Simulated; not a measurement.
Input file:

```yaml
crystal:
  periodic: [false, false, false]
  atoms:
    - {symbol: Se, position_ang: [0.300000, 0.050000, 2.431000]}
    - {symbol: Br, position_ang: [0.000000, 0.000000, 2.381000]}
basis:
  gaussian: {orbitals: def2-SVPD}
magnetization: {spin_polarized: false, initial_magnetization: 1}
correlation: {method: ccsd, electrons: outside_noble_gas}
accuracy: high
scf: {omitted_lower_state_checks: [cluster_reference]}
output: {forces: true}
```

```sh
$ dft run in.yaml --threads 1 --pin off --events-out ev --progress --plain --max-ram 2393MiB
```

Q: What does the program do with this input?

A: Converged. The input was made wrong on purpose (atoms on top of each other), so the run isn't a sound calculation of what was asked.
```
these checks for a lower state are left out or cut short: cluster_reference
1244 factors; integrals over basis functions are off by at most 3.9e-9 eV
mean field evaluation 1: about -127244.9181 eV, gradient 2.4e2 eV
mean field evaluation 2: about -127248.8554 eV, gradient 2.4e2 eV
mean field evaluation 4: about -127282.4154 eV, gradient 1.7e1 eV
mean field evaluation 8: about -127282.9957 eV, gradient 3.8e-1 eV
mean field evaluation 16: about -127282.9965 eV, gradient 5.2e-3 eV
mean field evaluation 32: about -127282.9965 eV, gradient 5.4e-8 eV
mean field evaluation 64: about -127282.6579 eV, gradient 2.5e0 eV
mean field evaluation 96: about -127283.3035 eV, gradient 1.3e-1 eV
mean field evaluation 128: about -127281.6135 eV, gradient 2.7e1 eV
mean field evaluation 160: about -127282.9965 eV, gradient 6.7e-8 eV
mean field -127283.30712602 eV, -4677.5752611569 hartree, gradient 8.4e-9 eV, S^2 0.750000; 10 other end points of the search recorded, 0 dependent functions left out
28 core orbitals not correlated, not the lowest: weight in the atoms' cores, before any rotation towards them, 0.148 or more for the frozen orbitals, at most 0.115 for the correlated occupied ones
reference -127283.30712602 eV, -4677.5752611569 hartree; 7, 6 occupied and 47, 48 virtual orbitals, 1244 factors
second order -1.31184619 eV of doubles, -0.00086537 eV of singles
cycle   1  -1.42472713 eV  change   -1.1e-1 eV  update   1.5e-2
cycle   2  -1.44665661 eV  change   -2.2e-2 eV  update   5.8e-3
cycle   3  -1.44473341 eV  change    1.9e-3 eV  update   2.0e-3
cycle   4  -1.44487126 eV  change   -1.4e-4 eV  update   4.9e-4
cycle   5  -1.44490793 eV  change   -3.7e-5 eV  update   1.6e-4
cycle   6  -1.44489653 eV  change    1.1e-5 eV  update   3.3e-5
cycle   7  -1.44489588 eV  change    6.5e-7 eV  update   8.2e-6
cycle   8  -1.44489596 eV  change   -8.3e-8 eV  update   1.7e-6
cycle   9  -1.44489596 eV  change    2.0e-9 eV  update   3.1e-7
cycle  10  -1.44489595 eV  change    1.1e-8 eV  update   6.3e-8
cycle  11  -1.44489596 eV  change   -3.8e-9 eV  update   1.0e-8
cycle  12  -1.44489596 eV  change  -9.7e-10 eV  update   2.6e-9
cycle  13  -1.44489598 eV  change   -2.2e-8 eV  update   1.0e-8
cycle  14  -1.44489598 eV  change   -4.0e-9 eV  update   1.8e-9
cycle  15  -1.44489598 eV  change  -2.8e-10 eV  update  2.9e-10
the calculation of the forces begins
Total energy: -127284.75202200 eV, -4677.6283601049 hartree
Atom 0 at     0.300000     0.050000     2.431000 Å, force 64107.601870 10684.600312 10684.600312 eV/Å
Atom 1 at     0.000000     0.000000     2.381000 Å, force -64107.601870 -10684.600312 -10684.600312 eV/Å
Dipole moment:     0.119013     0.019835     0.019835 e Å
Checks for a lower state left out: cluster_reference
```

The CCSD/def2-SVPD run behind this (2 atoms in its input) needed 36 s of wall time on one thread of Arm Neoverse V1. The host was shared with other jobs. The program was a development build.
